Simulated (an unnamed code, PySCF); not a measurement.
Breaking the C2–S3 bond in COS (SMILES O=C=S) (multiplicity 1 held, fragments rigid). Energies count from the point at 1.562 Å.
Geometry at that point (charge 0, multiplicity 1):
```xyz
3

O      0.000     0.000    -1.680
C      0.000     0.000    -0.525
S      0.000     0.000     1.037
```

Restricted levels (R-, RO-) in cc, def2 and unpolarised 6-31G sets keep to the state of the molecule at rest. Active spaces are followed from a long bond inwards. Curves can end on different states.

Cores are frozen in the correlated methods. Rows in STO-3G carry no dispersion term and start afresh at each structure.

The values were computed with the unnamed code; PySCF for STO-3G rows. Values without a source in brackets are computed.

Energies in kcal/mol.

| R (Å) | R-HF/STO-3G | R-PBE/cc-pV(T+d)Z | R-wB97X-V/cc-pV(T+d)Z | FIC-MRCISD+Q on CASSCF(6,5)/cc-pV(T+d)Z |
|---|---|---|---|---|
| 1.250 | 112.9 | 103.9 | 101.5 | 104.4 |
| 1.406 | 18.7 | 19.6 | 18.1 | 19.3 |
| 1.562 | 0.0 | 0.0 | 0.0 | 0.0 |
| 1.718 | 13.2 | 8.9 | 10.4 | 9.2 |
| 1.875 | 34.7 | 28.4 | 30.6 | 28.2 |
| 2.109 | 60.2 | 60.0 | 60.5 | 56.5 |
| 2.343 | 73.8 | 85.5 | 81.8 | 76.1 |
| 2.734 | 83.8 | 111.1 | 100.6 | 92.4 |
| 3.124 | 87.8 | 122.7 | 108.5 | 98.7 |
| 3.593 | 89.6 | 128.4 | 112.3 | 101.5 |
| 4.218 | 91.2 | 130.9 | 113.9 | 102.8 |
| 4.999 | 91.1 | 131.8 | 114.6 | 103.3 |

Doubts at one or more of the structures used: a restricted determinant that unrestricted orbitals would lower (R-HF/STO-3G, R-PBE/cc-pV(T+d)Z, R-wB97X-V/cc-pV(T+d)Z).
